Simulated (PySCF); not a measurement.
# One shape, several levels: P4H4 (cyclo-(PH)4)

Wanted: a comparison of 6 runs (HF/def2-SVP, HF/def2-TZVP, B3LYP/6-31G*, SVWN5/def2-SVPD, TPSSh/def2-TZVP, wB97X/pcseg-2) of P4H4 (cyclo-(PH)4). The job is set up through a Python script.

Program for the calculation: PySCF 2.14.0.

**1. The molecule**

P4H4 has 8 atoms, charge 0, and is taken as a singlet. The shape is that of a GFN2-xTB optimisation.

Bond lengths: P1–P2 2.235 Å, P2–P3 2.234 Å, P1–P4 2.203 Å, P3–P4 2.202 Å, P1–H5 1.396 Å, P2–H6 1.402 Å, P3–H7 1.396 Å, P4–H8 1.397 Å. Some angles: P1–P2–P3 84.8°, P2–P1–P4 88.0°, P2–P3–P4 88.0°, P1–P4–P3 86.4°, P1–P2–H6 94.8°, P3–P2–H6 94.7°, P2–P1–H5 96.3°, P4–P1–H5 95.7°, P2–P3–H7 96.6°, P4–P3–H7 95.5°.

**2. Energy and gradient at HF/def2-SVP (run 1)**

Input file start.xyz:

```xyz
8

P     -0.491250    -0.872080    -1.274750
P     -0.379150    -1.353090     0.904510
P      1.323920     0.092240     0.930150
P      0.406940     1.084400    -0.809240
H     -1.813720    -0.424160    -1.265890
H     -1.340150    -0.405100     1.284610
H      0.783400     0.961220     1.880180
H      1.510010     0.916570    -1.649580
```

Input file job.py:

```python
import pyscf.grad
from pyscf import gto, scf

molecule = gto.Mole()
molecule.atom = 'start.xyz'
molecule.verbose = 3
molecule.max_memory = 1860
molecule.spin = 0
molecule.basis = 'def2-svp'
molecule.build()

myscf = scf.RHF(molecule)
myscf.conv_tol = 1e-10
myscf.kernel()
if not myscf.converged:
    myscf = myscf.newton().run(myscf.mo_coeff, myscf.mo_occ)

etot = myscf.e_tot
print('E(%s) = %.9f' % ('HF', etot))
grad = myscf.Gradients().kernel()
myscf.analyze()
```

The run is started by

```
$ OMP_NUM_THREADS=1 python job.py
```

Output:

```text
converged SCF energy = -1364.83801032223
[... 21 lines left out ...]
MO #12  energy= -5.40239151442095  occ= 2
[... 15 lines left out ...]
MO #28  energy= -0.464525391553465 occ= 2
[... 15 lines left out ...]
MO #44  energy= 0.478943332503365  occ= 0
[... 15 lines left out ...]
MO #60  energy= 0.844038278567321  occ= 0
[... 15 lines left out ...]
MO #76  energy= 1.21364386029671   occ= 0
[... 15 lines left out ...]
MO #92  energy= 2.49282984026322   occ= 0
[... 9 lines left out ...]
Dipole moment(X, Y, Z, Debye): -0.84739,  1.00829,  0.25279
```

Run time: 11 s. Hardware: 1 thread of Intel Xeon at 2.70GHz, shared host; peak memory 0.19 GiB.

**3. Energy and gradient at HF/def2-TZVP (run 2)**

Input file input.py:

```python
import pyscf.grad
from pyscf import gto, scf

mol = gto.M(
    atom='''
P       -0.491250      -0.872080      -1.274750
P       -0.379150      -1.353090       0.904510
P        1.323920       0.092240       0.930150
P        0.406940       1.084400      -0.809240
H       -1.813720      -0.424160      -1.265890
H       -1.340150      -0.405100       1.284610
H        0.783400       0.961220       1.880180
H        1.510010       0.916570      -1.649580
''',
    verbose=3,
    spin=0,
    basis='def2-tzvp',
    max_memory=1860,
    charge=0,
)

hf = scf.RHF(mol)
hf.conv_tol = 1e-10
hf.kernel()
if not hf.converged:
    hf = hf.newton().run(hf.mo_coeff, hf.mo_occ)

e_final = hf.e_tot
print('E = %.10f Eh' % e_final)
grad = hf.Gradients().kernel()
dip = hf.dip_moment()
pop, q = hf.mulliken_pop()
```

The run is started by

```
$ OMP_NUM_THREADS=1 python input.py
```

Output:

```text
converged SCF energy = -1365.31883859947
[... 9 lines left out ...]
Dipole moment(X, Y, Z, Debye): -0.72312,  0.87447,  0.20881
[... 181 lines left out ...]
charge of    7H =      0.05556
```

It took 67 s on 1 thread of Intel Xeon at 2.70GHz, shared host; peak memory 0.95 GiB.

Runs 3 to 5 aren't shown in full; the table further down has their settings and results.

**4. Energy and forces at wB97X/pcseg-2 (run 6)**

Input file input.xyz:

```xyz
8

P     -0.491250    -0.872080    -1.274750
P     -0.379150    -1.353090     0.904510
P      1.323920     0.092240     0.930150
P      0.406940     1.084400    -0.809240
H     -1.813720    -0.424160    -1.265890
H     -1.340150    -0.405100     1.284610
H      0.783400     0.961220     1.880180
H      1.510010     0.916570    -1.649580
```

Input file run.py:

```python
# cyclo-(PH)4
from pyscf import gto, dft

molecule = gto.M(
    atom='input.xyz',
    verbose=3,
    basis='pcseg-2',
    max_memory=1860,
)

mf = dft.RKS(molecule)
mf.xc = 'wb97x'
mf.grids.level = 5
mf.conv_tol = 1e-10
mf.kernel()
if not mf.converged:
    mf = mf.newton().run(mf.mo_coeff, mf.mo_occ)

etot = mf.e_tot
print(f'total energy: {etot:.8f} hartree')
grad = mf.nuc_grad_method().kernel()
dip = mf.dip_moment()
pop, q = mf.mulliken_pop()
```

The run is started by

```
$ OMP_NUM_THREADS=1 python run.py
```

Output:

```text
converged SCF energy = -1367.85800449121
total energy: -1367.85800449 hartree
[... 8 lines left out ...]
Dipole moment(X, Y, Z, Debye): -0.79985,  0.97414,  0.22872
[... 201 lines left out ...]
charge of    7H =     -0.00849
```

Wall time 8.1 min (1 thread of Intel Xeon at 2.70GHz, shared host); peak memory 2.9 GiB.

**5. All runs side by side**

```tsv
run	level	integration grid	energy (Eh)	dipole moment (D)	HOMO energy (eV)	LUMO energy (eV)	wall time
1	HF/def2-SVP	–	-1364.838010	1.34	-8.96	2.47	11 s
2	HF/def2-TZVP	–	-1365.318839	1.15	-8.89	1.87	67 s
3	B3LYP/6-31G* (spherical functions)	5	-1367.787995	1.38	-6.41	-1.51	43 s
4	SVWN5/def2-SVPD	5	-1362.356660	1.05	-5.66	-2.38	30 s
5	TPSSh/def2-TZVP	5	-1367.936715	1.07	-6.10	-1.74	2.5 min
6	wB97X/pcseg-2	5	-1367.858004	1.28	-8.84	0.55	8.1 min
```

**6. Summary of results**

| quantity | value |
| --- | --- |
| run 6: total energy | -1367.85800 Eh |
| run 6: dipole moment | 1.28 D |
| run 6: HOMO energy | -8.84 eV |
| run 6: LUMO energy | 0.55 eV |
| run 6: HOMO–LUMO gap | 9.39 eV |
| run 6: largest force on an atom | 0.452 eV/Å |

What this shows: The dipole moment (its size) runs from 1.05 D (SVWN5/def2-SVPD) to 1.38 D (B3LYP/6-31G*). The two ends differ in method and basis. The HOMO–LUMO gap runs from 3.28 eV (SVWN5/def2-SVPD) to 11.43 eV (HF/def2-SVP). Totals of different functionals can't be ranked against each other. All runs together took 13 min, the longest 8.1 min.
